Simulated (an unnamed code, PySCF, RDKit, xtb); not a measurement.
# C3H5O−: a search for the lowest isomer

Given the formula C3H5O− (charge -1) and nothing else, which arrangement of the atoms is the most stable in the gas at 298.15 K, and what are its properties?

Plan: many cheap relaxations first (GFN2-xTB), then density-functional screening, relaxation at PBE0-D3(BJ)/def2-SVPD, vibrations and a final energy. The numbers are computed, not measured.

4 further runs of the same task are left out: 4 set aside as unsound or not needed.

### Step 1. Drawing up candidates

All bonding patterns within simple valence rules are listed by program: one Lewis structure each, at most two rings and one unusual centre or charged pair. O–O, O–halogen and N–halogen bonds and N–N–N chains are not drawn. That gives 33 candidates.

c008 [CH-]=C(C)O; c074 [CH2-]/C=C/O; c102 C/C=C/[O-]; c148 [CH-]1COC1; c180 O[C-]1CC1; c191 C=CC[O-]; c221 [CH-]=COC; c307 C=C([CH2-])O; c312 [CH]CC[O-] (triplet); c336 C/[C-]=C\O; c376 CC[C-]=O; c377 C=CO[CH2-]; c396 C/C=[C-]\O; c407 [O-]C1CC1; c420 [CH]C(C)[O-] (triplet); c439 C/[C-]=C/O; c461 O[C@@H]1[CH-]C1; c494 [CH2-]CC=O; c584 [CH]CC[O-]; c588 C[C]C[O-] (triplet); c653 [CH-]1CCO1; c700 [CH2-][C@@H]1CO1; c744 C[C]C[O-]; c753 [CH-]=CCO; c848 C/C=[C-]/O; c882 C[C@@H]1[CH-]O1; c892 C=C(C)[O-]; c928 C=[C-]OC; c930 [CH2-]/C=C\O; c942 C[C-]1CO1; c956 C/C=C\[O-]; c957 C=[C-]CO; c964 [CH]C(C)[O-].

Candidates are built by distance geometry, with a force field where one applies, in up to four conformers (letters a to d).

### Step 2. First filter: tight binding

All 40 starts are relaxed the same way. One of them, c882a (enumerated, embedded by distance geometry and MMFF94), in full:

start.xyz

```xyz
9
c882a
C     -1.007796     1.714763     2.648176
C     -1.030109     1.243406     1.229108
C     -0.617291    -0.091485     0.860263
O      0.297306     0.963208     0.697173
H     -0.280643     1.171893     3.263894
H     -0.853921     2.780669     2.705458
H     -2.020522     1.498881     3.058184
H     -1.743836     1.758297     0.572982
H     -0.687668    -0.558038    -0.059847
```

The run is started by

```sh
$ xtb start.xyz --gfn 2 --opt --chrg -1
```

Log (excerpt; [...] marks lines left out):

```text
* xtb version 6.7.1
[...]
          :  # basis functions                  21          :
[...]
          :  # electrons                        24          :
[...]
          :  Hamiltonian                  GFN2-xTB          :
[...]
          :  net charge                         -1          :
          :  unpaired electrons                  0          :
[...]
   *** convergence criteria satisfied after 10 iterations ***
[...]
   *** GEOMETRY OPTIMIZATION CONVERGED AFTER 9 ITERATIONS ***
[...]
   *** convergence criteria satisfied after 3 iterations ***
[...]
         ::                     SUMMARY                     ::
         :::::::::::::::::::::::::::::::::::::::::::::::::::::
         :: total energy             -13.116962392933 Eh    ::
         :: gradient norm              0.000580154353 Eh/a0 ::
         :: HOMO-LUMO gap              6.668040725661 eV    ::
         ::.................................................::
         :: SCC energy               -13.235719158532 Eh    ::
         :: -> isotropic ES            0.164067315059 Eh    ::
         :: -> anisotropic ES         -0.004249719540 Eh    ::
         :: -> anisotropic XC          0.000748620377 Eh    ::
         :: -> dispersion             -0.004749667098 Eh    ::
         :: repulsion energy           0.118756765599 Eh    ::
         :: add. restraining           0.000000000000 Eh    ::
         :: total charge              -1.000000000000 e     ::
         :::::::::::::::::::::::::::::::::::::::::::::::::::::
[...]
        12        2.0000           -0.0715371              -1.9466 (HOMO)
        13                          0.1735089               4.7214 (LUMO)
[...]
     #   Z          covCN         q      C6AA      α(0)
     1   6 C        3.749    -0.086    22.217     6.723
     2   6 C        3.726     0.133    18.525     6.145
     3   6 C        2.721    -0.236    34.335     9.592
     4   8 O        1.682    -0.508    23.062     6.483
     5   1 H        0.925     0.017     2.781     2.608
     6   1 H        0.924    -0.022     3.472     2.914
     7   1 H        0.924    -0.024     3.509     2.929
     8   1 H        0.921    -0.109     5.908     3.801
     9   1 H        0.911    -0.163     8.379     4.528
[...]
     #   Z sym  total        # sym  WBO       # sym  WBO       # sym  WBO
 ---------------------------------------------------------------------------
     1   6 C    3.986 --     5 H    0.989     7 H    0.987     2 C    0.987
                             6 H    0.985
     2   6 C    3.884 --     1 C    0.987     4 O    0.977     3 C    0.976
                             8 H    0.942
     3   6 C    2.786 --     2 C    0.976     9 H    0.954     4 O    0.816
     4   8 O    1.854 --     2 C    0.977     3 C    0.816
     5   1 H    1.000 --     1 C    0.989
     6   1 H    1.000 --     1 C    0.985
     7   1 H    0.999 --     1 C    0.987
     8   1 H    0.988 --     2 C    0.942
     9   1 H    0.974 --     3 C    0.954
 ---------------------------------------------------------------------------
[...]
molecular dipole:
                 x           y           z       tot (Debye)
 q only:        0.574      -1.299      -1.431
   full:        0.265      -0.638      -1.737       4.752
molecular quadrupole (traceless):
[...]
          | TOTAL ENERGY              -13.116962392933 Eh   |
          | GRADIENT NORM               0.000580154353 Eh/α |
          | HOMO-LUMO GAP               6.668040725661 eV   |
           -------------------------------------------------
[...]
```

### Step 3. The minima found

40 of the 40 relaxations converged; 7 ended on a minimum already found. 33 distinct structures remain, the lowest 22 here:

| label | start | SMILES after | spin | energy (kcal/mol) | note |
| --- | --- | --- | --- | --- | --- |
| c892a | drawn | C=C(C)[O-] | singlet | 0.0 |  |
| c102a | drawn | C/C=C/[O-] | singlet | 0.3 |  |
| c956a | drawn | C/C=C\[O-] | singlet | 0.8 |  |
| c407a | drawn | [O-]C1CC1 | singlet | 13.4 |  |
| c191a | drawn | C=CC[O-] | singlet | 25.9 |  |
| c191b | drawn | C=CC[O-] | singlet | 26.6 |  |
| c307a | drawn | C=C([CH2-])O | singlet | 37.4 |  |
| c930a | drawn | [CH2-]/C=C\O | singlet | 41.8 |  |
| c074a | drawn | [CH2-]/C=C/O | singlet | 42.8 |  |
| c942a | drawn | C[C-]1CO1 | singlet | 42.8 |  |
| c376a | drawn | CC[C-]=O | singlet | 44.5 |  |
| c964a | drawn | C[C@@H]1[CH-]O1 | singlet | 46.1 | bonds changed |
| c700a | drawn | [CH2-][C@@H]1CO1 | singlet | 51.0 |  |
| c653a | drawn | [CH-]1CCO1 | singlet | 51.4 |  |
| c148a | drawn | [CH-]1COC1 | singlet | 52.0 |  |
| c377a | drawn | C=CO[CH2-] | singlet | 53.4 |  |
| c848a | drawn | C/C=[C-]/O | singlet | 53.7 |  |
| c377b | drawn | C=CO[CH2-] | singlet | 54.8 |  |
| c336a | drawn | C/[C-]=C\O | singlet | 54.9 |  |
| c180a | drawn | O[C-]1CC1 | singlet | 55.6 |  |
| c461a | drawn | O[C@@H]1[CH-]C1 | singlet | 55.8 |  |
| c928a | drawn | C=[C-]OC | singlet | 59.9 |  |

GFN2-xTB has no spin polarisation, so it can't rank spin states and is rough for open shells.

### Step 4. Second filter: single points

A choice of the minima (the low ones first, few conformers of a pattern, up to a cap) and the lowest that fell apart get a single point at r2SCAN-D4/def2-SVPD on the tight-binding geometry, and one at HF/STO-3G for comparison. The lowest singlets are also tried as triplets at the same geometry (label ending in t). The first, c892a:

input.yaml

```yaml
crystal:
  periodic: [false, false, false]
  atoms:
    - {symbol: C, position_ang: [0.288855, 0.967891, 0.967951]}
    - {symbol: C, position_ang: [-0.600841, 0.689288, 1.953857]}
    - {symbol: C, position_ang: [-1.868892, 1.585226, 2.002621]}
    - {symbol: O, position_ang: [-0.513298, -0.217075, 2.837795]}
    - {symbol: H, position_ang: [0.130385, 1.765806, 0.253172]}
    - {symbol: H, position_ang: [1.201148, 0.399109, 0.855176]}
    - {symbol: H, position_ang: [-1.918435, 2.098877, 2.965299]}
    - {symbol: H, position_ang: [-1.874326, 2.328678, 1.205090]}
    - {symbol: H, position_ang: [-2.761647, 0.962880, 1.913524]}
basis:
  gaussian: {orbitals: def2-SVPD}
total_charge: -1
hamiltonian: {xc: {name: r2SCAN}, dispersion: d4}
scf: {lower_state_search: off}
```

The run is started by

```sh
$ dft run input.yaml --threads 2 --pin off --max-ram 4350MiB --events-out events.jsonl --progress --plain --runs-dir runs
```

Log (excerpt; [...] marks lines left out):

```text
Warning: RAYON_NUM_THREADS=2 ignored (pool sized by the plan → 2); use --threads N
Functional definition: r2SCAN
  name "r2SCAN"
[...]
1012 factors; their error is unknown
[...]
mean field -5232.95988479 eV, -192.3077287385 hartree, gradient 6.1e-6 eV, S^2 0.000000; 0 other end points of the search recorded, 0 dependent functions left out
reference -5232.95989728 eV, -192.3077291974 hartree; 16, 16 occupied and 107, 107 virtual orbitals, 1012 factors
Total energy: -5233.00087849 eV, -192.3092352292 hartree
Checks for a lower state left out: stability, starts, cluster_reference, orbital_swaps, neighbouring_geometries, increment
```

Wall time 0.56 s (2 threads of AMD EPYC 9R45 (Zen 5), shared host).

Relative energies in kcal/mol, each column from its lowest structure that stays in one piece:

| label | SMILES | spin | GFN2-xTB | HF/STO-3G | r2SCAN-D4/def2-SVPD |
| --- | --- | --- | --- | --- | --- |
| c892a | C=C(C)[O-] | singlet | 0.0 | 0.3 | 0.0 |
| c956a | C/C=C\[O-] | singlet | 0.8 | 0.0 | 2.6 |
| c102a | C/C=C/[O-] | singlet | 0.3 | 0.1 | 3.8 |
| c407a | [O-]C1CC1 | singlet | 13.4 | 29.5 | 28.6 |
| c956at | C/C=C\[O-] | triplet | – | – | 80.1 |
| c892at | C=C(C)[O-] | triplet | – | – | 80.2 |

### Step 5. Refinement at PBE0-D3(BJ)/def2-SVPD

3 candidates are relaxed at PBE0-D3(BJ)/def2-SVPD (chosen among the lowest in one piece). The first, c892a:

input.yaml, as its differences from that of step 4:

```diff
@@ -13,5 +13,11 @@
 basis:
-  gaussian: {orbitals: def2-SVPD}
+  gaussian:
+    orbitals: def2-SVPD
 total_charge: -1
-hamiltonian: {xc: {name: r2SCAN}, dispersion: d4}
-scf: {lower_state_search: off}
+hamiltonian:
+  xc: {name: PBE0}
+  dispersion: d3bj
+scf:
+  lower_state_search: off
+relax:
+  f_tol: 0.003
```

The run is started by

```sh
$ dft run input.yaml --threads 2 --pin off --max-ram 4350MiB --events-out events.jsonl --progress --plain --runs-dir runs
```

Log (excerpt; [...] marks lines left out):

```text
Warning: RAYON_NUM_THREADS=2 ignored (pool sized by the plan → 2); use --threads N
[...]
Functional definition: PBE0
  name "PBE0"
[...]
1012 factors; their error is unknown
[...]
mean field -5229.94575098 eV, -192.1969613639 hartree, gradient 8.7e-6 eV, S^2 0.000000; 0 other end points of the search recorded, 0 dependent functions left out
[...]
reference -5229.94578340 eV, -192.1969625553 hartree; 16, 16 occupied and 107, 107 virtual orbitals, 1012 factors
relax step   1: F+E_penalty+E_count = -5230.06734954 eV  Δ(F+E_penalty+E_count) = +0.000e0 eV  max|allowed force component| = 9.988e-1 eV/Å  Δτ_max = 0.0000 Å  (17 SCF iters, accepted)
[...]
relax step   5: F+E_penalty+E_count = -5230.10712044 eV  Δ(F+E_penalty+E_count) = -3.258e-5 eV  max|allowed force component| = 2.126e-2 eV/Å  Δτ_max = 0.0035 Å  (23 SCF iters, accepted)
[...]
Atom 0 at     0.306222     0.970348     0.948654 Å, force    -0.001092     0.001158    -0.000443 eV/Å
Atom 1 at    -0.609047     0.700555     1.952232 Å, force     0.000479    -0.000814     0.000662 eV/Å
Atom 2 at    -1.864169     1.583269     2.002035 Å, force     0.000369     0.000300     0.000088 eV/Å
Atom 3 at    -0.540025    -0.196392     2.848107 Å, force    -0.000062     0.000376    -0.000428 eV/Å
Atom 4 at     0.140791     1.774651     0.227033 Å, force     0.000048    -0.000846     0.000155 eV/Å
Atom 5 at     1.219810     0.375128     0.862648 Å, force     0.000871    -0.000368    -0.000009 eV/Å
Atom 6 at    -1.918045     2.079628     2.985441 Å, force    -0.000290    -0.000031     0.000227 eV/Å
Atom 7 at    -1.893609     2.349406     1.210477 Å, force    -0.000150     0.000237     0.000056 eV/Å
Atom 8 at    -2.758979     0.944088     1.917856 Å, force    -0.000172    -0.000012    -0.000307 eV/Å
Dipole moment:    -0.399586     0.506155    -0.222441 e Å
Checks for a lower state left out: stability, starts, cluster_reference, orbital_swaps, neighbouring_geometries, increment
```

It took 3.3 s on 2 threads of AMD EPYC 9R45 (Zen 5), shared host.

Energy change by step (eV): 0.0000, -0.0351, -0.0396, -0.0397, -0.0398, -0.0398.

After the run. Bond lengths: C1–C2 1.385 Å, C2–C3 1.535 Å, C2–O4 1.270 Å, C1–H5 1.093 Å, C1–H6 1.094 Å, C3–H7 1.103 Å, C3–H8 1.102 Å, C3–H9 1.103 Å. Some angles: C1–C2–C3 116.9°, C1–C2–O4 127.8°, C3–C2–O4 115.3°, C2–C1–H5 121.4°, C2–C1–H6 120.2°, C2–C3–H7 109.1°, C2–C3–H8 113.5°, C2–C3–H9 109.1°, H5–C1–H6 118.4°, H7–C3–H8 109.0°.

### Step 6. After refinement

| label | spin | r2SCAN-D4/def2-SVPD (kcal/mol) | PBE0-D3(BJ)/def2-SVPD, relaxed (kcal/mol) | time |
| --- | --- | --- | --- | --- |
| c892a | singlet | 0.0 | 0.0 | 3.3 s |
| c956a | singlet | 2.6 | 2.3 | 4.2 s |
| c102a | singlet | 3.8 | 3.4 | 3.9 s |

c892a: Bond lengths: C1–C2 1.385 Å, C2–C3 1.535 Å, C2–O4 1.270 Å, C1–H5 1.093 Å, C1–H6 1.094 Å, C3–H7 1.103 Å, C3–H8 1.102 Å, C3–H9 1.103 Å. Some angles: C1–C2–C3 116.9°, C1–C2–O4 127.8°, C3–C2–O4 115.3°, C2–C1–H5 121.4°, C2–C1–H6 120.2°, C2–C3–H7 109.1°, C2–C3–H8 113.5°, C2–C3–H9 109.1°, H5–C1–H6 118.4°, H7–C3–H8 109.0°.

c956a: Bond lengths: C1–C2 1.497 Å, C2–C3 1.382 Å, C3–O4 1.269 Å, C1–H5 1.101 Å, C1–H6 1.111 Å, C1–H7 1.111 Å, C2–H8 1.096 Å, C3–H9 1.130 Å. Some angles: C1–C2–C3 122.7°, C2–C3–O4 129.6°, C1–C2–H8 119.5°, C3–C2–H8 117.8°, C2–C1–H5 108.4°, C2–C1–H6 114.0°, C2–C1–H7 114.0°, C2–C3–H9 112.9°, O4–C3–H9 117.4°, H5–C1–H6 107.2°.

c102a: Bond lengths: C1–C2 1.496 Å, C2–C3 1.381 Å, C3–O4 1.265 Å, C1–H5 1.113 Å, C1–H6 1.113 Å, C1–H7 1.105 Å, C2–H8 1.098 Å, C3–H9 1.136 Å. Some angles: C1–C2–C3 123.2°, C2–C3–O4 130.7°, C1–C2–H8 118.5°, C3–C2–H8 118.4°, C2–C1–H5 114.3°, C2–C1–H6 114.3°, C2–C1–H7 109.7°, C2–C3–H9 112.2°, O4–C3–H9 117.1°, H5–C1–H6 105.3°.

### Step 7. Harmonic analysis of the finalists

The lowest few in one piece go on as finalists. Harmonic vibrations at PBE0-D3(BJ)/def2-SVPD test each finalist and give the zero-point energy and the thermal terms. The first, c892a:

input.yaml

```yaml
basis:
  gaussian: {orbitals: def2-SVPD}
crystal:
  periodic: [false, false, false]
  atoms:
    - {symbol: C, position_ang: [0.306222, 0.970348, 0.948654]}
    - {symbol: C, position_ang: [-0.609047, 0.700555, 1.952232]}
    - {symbol: C, position_ang: [-1.864169, 1.583269, 2.002035]}
    - {symbol: O, position_ang: [-0.540025, -0.196392, 2.848107]}
    - {symbol: H, position_ang: [0.140791, 1.774651, 0.227033]}
    - {symbol: H, position_ang: [1.219810, 0.375128, 0.862648]}
    - {symbol: H, position_ang: [-1.918045, 2.079628, 2.985441]}
    - {symbol: H, position_ang: [-1.893609, 2.349406, 1.210477]}
    - {symbol: H, position_ang: [-2.758979, 0.944088, 1.917856]}
total_charge: -1
hamiltonian: {xc: {name: PBE0}, dispersion: d3bj}
scf: {lower_state_search: "off"}
phonons: {}
```

The run is started by

```sh
$ dft run input.yaml --threads 2 --pin off --max-ram 4350MiB --events-out events.jsonl --progress --plain --runs-dir runs
```

Log (excerpt; [...] marks lines left out):

```text
Warning: RAYON_NUM_THREADS=2 ignored (pool sized by the plan → 2); use --threads N
[... 2 set-up lines as earlier in the session ...]
[...]
1012 factors; their error is unknown
[...]
mean field -5229.98586733 eV, -192.1984356126 hartree, gradient 9.6e-6 eV, S^2 0.000000; 0 other end points of the search recorded, 0 dependent functions left out
[...]
reference -5229.98589927 eV, -192.1984367865 hartree; 16, 16 occupied and 107, 107 virtual orbitals, 1012 factors
[...]
1012 factors; their error is unknown
mean field -5229.98571597 eV, -192.1984300502 hartree, gradient 2.2e-6 eV, S^2 0.000000; 0 other end points of the search recorded, 0 dependent functions left out
[...]
reference -5229.98574792 eV, -192.1984312243 hartree; 16, 16 occupied and 107, 107 virtual orbitals, 1012 factors
[...]
1012 factors; their error is unknown
[...]
Atom 2 at    -1.864169     1.583269     2.002035 Å, force     0.000204     0.000455     0.000017 eV/Å
Atom 3 at    -0.540025    -0.196392     2.848107 Å, force    -0.000003     0.000417    -0.000522 eV/Å
Atom 4 at     0.140791     1.774651     0.227033 Å, force     0.000060    -0.000815     0.000113 eV/Å
Atom 5 at     1.219810     0.375128     0.862648 Å, force     0.000867    -0.000389     0.000016 eV/Å
Atom 6 at    -1.918045     2.079628     2.985441 Å, force    -0.000239    -0.000146     0.000244 eV/Å
Atom 7 at    -1.893609     2.349406     1.210477 Å, force    -0.000138     0.000234     0.000052 eV/Å
Atom 8 at    -2.758979     0.944088     1.917856 Å, force    -0.000063    -0.000067    -0.000237 eV/Å
Dipole moment:    -0.399581     0.506152    -0.222441 e Å
Vibrations: 169.57 423.03 493.91 515.17 521.18 699.04 828.89 963.54 1017.17 1037.51 1284.83 1333.05 1428.64 1439.31 1446.00 1637.79 3009.51 3092.07 3105.70 3122.96 3215.06 cm⁻¹, zero-point energy 1.908362 eV
Checks for a lower state left out: stability, starts, cluster_reference, orbital_swaps, neighbouring_geometries, increment
```

Wall time 24 s (2 threads of AMD EPYC 9R45 (Zen 5), shared host).

### Step 8. Zero-point energy and free-energy terms

At 298.15 K and 1 atm, ideal gas, rigid rotor and harmonic oscillator:

| label | SMILES | spin | point group | lowest mode (cm⁻¹) | zero-point (kcal/mol) | G − E (kcal/mol) |
| --- | --- | --- | --- | --- | --- | --- |
| c892a | C=C(C)[O-] | singlet | Cs | 170 | 44.0 | 27.3 |
| c956a | C/C=C\[O-] | singlet | Cs | 90 | 44.0 | 26.8 |
| c102a | C/C=C/[O-] | singlet | Cs | 182 | 43.9 | 27.1 |

### Step 9. The final energy

Each finalist gets a single point at CCSD(T)/def2-SVPD + MP2/def2-TZVPPD - MP2/def2-SVPD.

c892a, CCSD(T)/def2-SVPD:

input.yaml, as its differences from that of step 7:

```diff
@@ -15,4 +15,2 @@
 total_charge: -1
-hamiltonian: {xc: {name: PBE0}, dispersion: d3bj}
-scf: {lower_state_search: "off"}
-phonons: {}
+correlation: {method: ccsd_t, frozen_orbitals: {C: 1, H: 0, O: 1}}
```

The run is started by

```sh
$ dft run input.yaml --threads 2 --pin off --max-ram 4350MiB --events-out events.jsonl --progress --plain --runs-dir runs
```

Log (excerpt; [...] marks lines left out):

```text
Warning: RAYON_NUM_THREADS=2 ignored (pool sized by the plan → 2); use --threads N
Functional definition: HF
  name "HF"
[...]
1223 factors; integrals over basis functions are off by at most 1.1e-3 eV
[...]
mean field -5203.16294100 eV, -191.2127112512 hartree, gradient 2.2e-6 eV, S^2 0.000000; 0 other end points of the search recorded, 0 dependent functions left out
4 core orbitals not correlated: weight in the atoms' cores, before any rotation towards them, 1.000 or more for the frozen orbitals, at most 0.000 for the correlated occupied ones
reference -5203.16294100 eV, -191.2127112512 hartree; 12, 12 occupied and 107, 107 virtual orbitals, 1223 factors
second order -17.45702204 eV of doubles, -0.00000000 eV of singles
cycle   1  -17.65345819 eV  change   -2.0e-1 eV  update   1.2e-1
[...]
cycle  12  -18.28196219 eV  change   -1.3e-7 eV  update   7.8e-6
perturbative correction -0.72124839 eV, -0.0265053895 hartree
Total energy: -5222.16615158 eV, -191.9110663591 hartree
```

Wall time 4.2 s (2 threads of AMD EPYC 9R45 (Zen 5), shared host); peak memory 0.76 GiB.

### Step 10. c892a at MP2/def2-TZVPPD

input.yaml, as its differences from that of step 9:

```diff
@@ -1,3 +1 @@
-basis:
-  gaussian: {orbitals: def2-SVPD}
 crystal:
@@ -14,3 +12,8 @@
     - {symbol: H, position_ang: [-2.758979, 0.944088, 1.917856]}
+basis:
+  gaussian:
+    orbitals: def2-TZVPPD.json
 total_charge: -1
-correlation: {method: ccsd_t, frozen_orbitals: {C: 1, H: 0, O: 1}}
+correlation:
+  method: mp2
+  frozen_orbitals: {C: 1, H: 0, O: 1}
```

The basis set def2-TZVPPD is read from a file made from the Basis Set Exchange's data (not shown).

The run is started by

```sh
$ dft run input.yaml --threads 2 --pin off --max-ram 4350MiB --events-out events.jsonl --progress --plain --runs-dir runs
```

Log:

```text
Warning: RAYON_NUM_THREADS=2 ignored (pool sized by the plan → 2); use --threads N
[... 2 set-up lines as earlier in the session ...]
  exchange = exact_x
  correlation = 0
1379 factors; integrals over basis functions are off by at most 9.1e-4 eV
mean field evaluation 1: about -5206.3037 eV, gradient 3.1e1 eV
mean field evaluation 2: about -5206.3054 eV, gradient 3.1e1 eV
mean field evaluation 4: about -5208.8585 eV, gradient 4.6e0 eV
mean field evaluation 8: about -5208.9187 eV, gradient 1.1e-1 eV
mean field -5208.91880657 eV, -191.4242354094 hartree, gradient 1.4e-6 eV, S^2 0.000000; 0 other end points of the search recorded, 0 dependent functions left out
4 core orbitals not correlated: weight in the atoms' cores, before any rotation towards them, 1.000 or more for the frozen orbitals, at most 0.000 for the correlated occupied ones
reference -5208.91880657 eV, -191.4242354094 hartree; 12, 12 occupied and 220, 220 virtual orbitals, 1379 factors
second order -20.70807358 eV of doubles, -0.00000000 eV of singles
Total energy: -5229.62688015 eV, -192.1852430772 hartree
```

Run time: 1.6 s. Hardware: 2 threads of AMD EPYC 9R45 (Zen 5), shared host; peak memory 0.57 GiB.

(Continued in part 2 of 2.)
